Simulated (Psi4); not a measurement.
**BH3SO (SMILES OBS) at TPSS/6-311+G(d,p) (sweep point 7)**

What is the vertical ionisation energy of BH3SO at TPSS/6-311+G** (sweep point 7)? The job is set up through a Python script.

Program for the calculation: Psi4 1.11.

### Step 1. The structure to begin with

BH3SO has 6 atoms, charge 0, and is taken as a singlet. As SMILES, `OBS`. The shape is that of a PBE0-D4/def2-TZVP optimisation. This is one conformer, not always the lowest.

Bond lengths: O1–B2 1.351 Å, B2–S3 1.813 Å, O1–H4 0.961 Å, B2–H5 1.193 Å, S3–H6 1.340 Å. Angles: O1–B2–S3 121.4°, O1–B2–H5 118.0°, S3–B2–H5 120.6°, B2–O1–H4 115.3°, B2–S3–H6 96.0°.

### Step 2. A single-point energy at TPSS/6-311+G(d,p) (sweep point 7)

The input, run.py:

```python
import psi4

psi4.set_memory(1600000000)
psi4.set_num_threads(1)
psi4.set_output_file('bh3os.out', False)

molecule = psi4.geometry("""
0 1
O     -2.08701353    -0.17083124    -1.89312763
B      0.10317905     0.32068652    -0.67671093
S      0.63664873    -0.74171750     2.53620143
H     -3.31287887    -1.10945821    -0.93617032
H      1.68998207     1.48078939    -1.77993304
H      2.97008255     0.22034207     2.74974048
units au
symmetry c1
""")

psi4.set_options({
    'basis': '6-311+G**',
    'puream': True,
    'scf_type': 'pk',
    'dft_radial_points': 99,
    'dft_spherical_points': 590,
})

e_tot, wfn = psi4.energy('tpss', return_wfn=True)
print(f'total energy {e_tot:.8f} hartree = {e_tot * 27.211386:.5f} eV')
for k, v in sorted(psi4.core.scalar_variables().items()):
    print(f'{k:45s} {v:18.10f}')
```

The run is started by

```sh
python run.py
```

bh3os.out:

```text
[...]
  Running in c1 symmetry.
[...]
  Nuclear repulsion =   88.768868558049263
[...]
  Multiplicity = 1
[...]
  Nalpha       = 16
  Nbeta        = 16
[...]
    Number of basis functions: 92
[...]
   @RKS iter   1:  -499.91961205205143   -1.73867e-01   9.72546e-03 ADIIS/DIIS
[...]
   @RKS iter   9:  -500.22291961284463   -1.51380e-07   4.51028e-07 DIIS
[...]
    Orbital Energies [Eh]
    ---------------------
    Doubly Occupied:
       1A    -88.350352     2A    -18.916019     3A     -7.743547
       4A     -6.634684     5A     -5.723838     6A     -5.718834
       7A     -5.715722     8A     -0.984504     9A     -0.696201
      10A     -0.538527    11A     -0.432065    12A     -0.387483
      13A     -0.345398    14A     -0.343619    15A     -0.283875
      16A     -0.249941
[...]
  @RKS Final Energy:  -500.22291961284463
   => Energetics <=
    Nuclear Repulsion Energy =             88.7688685580492631
    One-Electron Energy =                -864.8742567629435598
    Two-Electron Energy =                 315.4333662878510154
    DFT Exchange-Correlation Energy =     -39.5508976958013108
    Empirical Dispersion Energy =           0.0000000000000000
    VV10 Nonlocal Energy =                  0.0000000000000000
    Total Energy =                       -500.2229196128446347
[...]
 Multipole Moments:
 ------------------------------------------------------------------------------------
     Multipole            Electronic (a.u.)      Nuclear  (a.u.)        Total (a.u.)
 ------------------------------------------------------------------------------------
 L = 1.  Multiply by 2.5417464519 to convert [e a0] to [Debye]
 Dipole X            :         -0.8116028            0.7897433           -0.0218595
 Dipole Y            :         -0.5937617            0.4809352           -0.1128265
 Dipole Z            :          0.5654584           -0.3111451            0.2543133
 Magnitude           :                                                    0.2790751
[...]
```

Standard output:

```text
total energy -500.22291961 hartree = -13611.75895 eV
CURRENT ENERGY                                   -500.2229196128
CURRENT REFERENCE ENERGY                         -500.2229196128
DD SOLVATION ENERGY                                 0.0000000000
DFT FUNCTIONAL TOTAL ENERGY                      -500.2229196128
DFT TOTAL ENERGY                                 -500.2229196128
DFT VV10 ENERGY                                     0.0000000000
DFT XC ENERGY                                     -39.5508976958
GRID ELECTRONS ALPHA                               16.0000001387
GRID ELECTRONS BETA                                16.0000001387
GRID ELECTRONS TOTAL                               32.0000002773
NUCLEAR REPULSION ENERGY                           88.7688685580
ONE-ELECTRON ENERGY                              -864.8742567629
PCM POLARIZATION ENERGY                             0.0000000000
PE ENERGY                                           0.0000000000
SCF ITERATION ENERGY                             -500.2229196128
SCF ITERATIONS                                      9.0000000000
SCF TOTAL ENERGY                                 -500.2229196128
TWO-ELECTRON ENERGY                               315.4333662879
XC GRID RADIAL POINTS                              99.0000000000
XC GRID SPHERICAL POINTS                          590.0000000000
XC GRID TOTAL POINTS                           338402.0000000000
```

Wall time 18 s (1 thread of Intel Xeon 6975P-C (Granite Rapids), shared host); peak memory 0.81 GiB.

### Step 3. The doublet cation

The input, run.py:

```python
import psi4

psi4.set_memory(1600000000)
psi4.set_num_threads(1)
psi4.core.set_output_file('bh3os.out', False)

mol = psi4.geometry("""
1 2
O     -2.08701353    -0.17083124    -1.89312763
B      0.10317905     0.32068652    -0.67671093
S      0.63664873    -0.74171750     2.53620143
H     -3.31287887    -1.10945821    -0.93617032
H      1.68998207     1.48078939    -1.77993304
H      2.97008255     0.22034207     2.74974048
units bohr
symmetry c1
""")

psi4.set_options({
    'basis': '6-311+G**',
    'reference': 'uks',
    'puream': True,
    'scf_type': 'pk',
    'dft_radial_points': 99,
    'dft_spherical_points': 590,
    'maxiter': 150,
})

result = psi4.energy('tpss', molecule=mol)
print(f'tpss energy: {result:.10f} Eh')
for k, v in sorted(psi4.core.scalar_variables().items()):
    print(f'{k:45s} {v:18.10f}')
```

The run is started by

```sh
python run.py
```

bh3os.out:

```text
[...]
  Running in c1 symmetry.
[...]
  Nuclear repulsion =   88.768868558049263
[...]
  Multiplicity = 2
[...]
  Nalpha       = 16
  Nbeta        = 15
[...]
    Number of basis functions: 92
[...]
   @UKS iter   1:  -499.58320452363569    1.62540e-01   8.93413e-03 DIIS/ADIIS
[...]
   @UKS iter  11:  -499.84576114758147   -3.44165e-08   5.70587e-07 DIIS
[...]
   @S^2 Observed:                7.561187996E-01
[...]
    Orbital Energies [Eh]
    ---------------------
    Alpha Occupied:
       1A    -88.687097     2A    -19.173671     3A     -8.076788
       4A     -6.881537     5A     -6.061316     6A     -6.052882
       7A     -6.047788     8A     -1.233206     9A     -1.011152
      10A     -0.775868    11A     -0.708892    12A     -0.644570
      13A     -0.608214    14A     -0.596651    15A     -0.565902
      16A     -0.535397
    Alpha Virtual:
      17A     -0.276832    18A     -0.263648    19A     -0.184247
      20A     -0.180093    21A     -0.137508    22A     -0.118074
      23A     -0.115985    24A     -0.081209    25A     -0.080028
[...]
  @UKS Final Energy:  -499.84576114758147
   => Energetics <=
    Nuclear Repulsion Energy =             88.7688685580492631
    One-Electron Energy =                -855.8283890120690103
    Two-Electron Energy =                 306.4618941221805244
    DFT Exchange-Correlation Energy =     -39.2481348157421905
    Empirical Dispersion Energy =           0.0000000000000000
    VV10 Nonlocal Energy =                  0.0000000000000000
    Total Energy =                       -499.8457611475814701
[...]
 Multipole Moments:
 ------------------------------------------------------------------------------------
     Multipole            Electronic (a.u.)      Nuclear  (a.u.)        Total (a.u.)
 ------------------------------------------------------------------------------------
 L = 1.  Multiply by 2.5417464519 to convert [e a0] to [Debye]
 Dipole X            :         -0.4005098            0.7897433            0.3892335
 Dipole Y            :         -0.6381076            0.4809352           -0.1571724
 Dipole Z            :          1.1308881           -0.3111451            0.8197430
 Magnitude           :                                                    0.9209693
[...]
```

Standard output:

```text
tpss energy: -499.8457611476 Eh
CURRENT ENERGY                                   -499.8457611476
CURRENT REFERENCE ENERGY                         -499.8457611476
DD SOLVATION ENERGY                                 0.0000000000
DFT FUNCTIONAL TOTAL ENERGY                      -499.8457611476
DFT TOTAL ENERGY                                 -499.8457611476
DFT VV10 ENERGY                                     0.0000000000
DFT XC ENERGY                                     -39.2481348157
GRID ELECTRONS ALPHA                               16.0000001149
GRID ELECTRONS BETA                                15.0000000973
GRID ELECTRONS TOTAL                               31.0000002122
NUCLEAR REPULSION ENERGY                           88.7688685580
ONE-ELECTRON ENERGY                              -855.8283890121
PCM POLARIZATION ENERGY                             0.0000000000
PE ENERGY                                           0.0000000000
SCF ITERATION ENERGY                             -499.8457611476
SCF ITERATIONS                                     11.0000000000
SCF TOTAL ENERGY                                 -499.8457611476
TWO-ELECTRON ENERGY                               306.4618941222
XC GRID RADIAL POINTS                              99.0000000000
XC GRID SPHERICAL POINTS                          590.0000000000
XC GRID TOTAL POINTS                           338402.0000000000
```

It took 31 s on 1 thread of Intel Xeon 6975P-C (Granite Rapids), shared host; peak memory 0.81 GiB.

### Step 4. What came out

At TPSS/6-311+G** (sweep point 7):

| quantity | value |
| --- | --- |
| singlet BH3SO: total energy | -500.22292 Eh |
| singlet BH3SO: dipole moment | 0.71 D |
| singlet BH3SO: HOMO energy | -6.80 eV |
| singlet BH3SO: LUMO energy | -0.90 eV |
| singlet BH3SO: HOMO–LUMO gap | 5.90 eV |
| doublet cation: total energy | -499.84576 Eh |
| doublet cation: HOMO energy (highest over α and β) | -14.44 eV |
| doublet cation: LUMO energy (lowest over α and β) | -13.67 eV |
| doublet cation: ⟨S²⟩ | 0.756 |
| vertical ionisation energy (to the doublet cation) | 10.263 eV |

**Reading.** The vertical ionisation energy comes to 10.26 eV (237 kcal/mol). −ε(HOMO) before ionisation, 6.80 eV, is 3.46 eV below this ionisation energy.
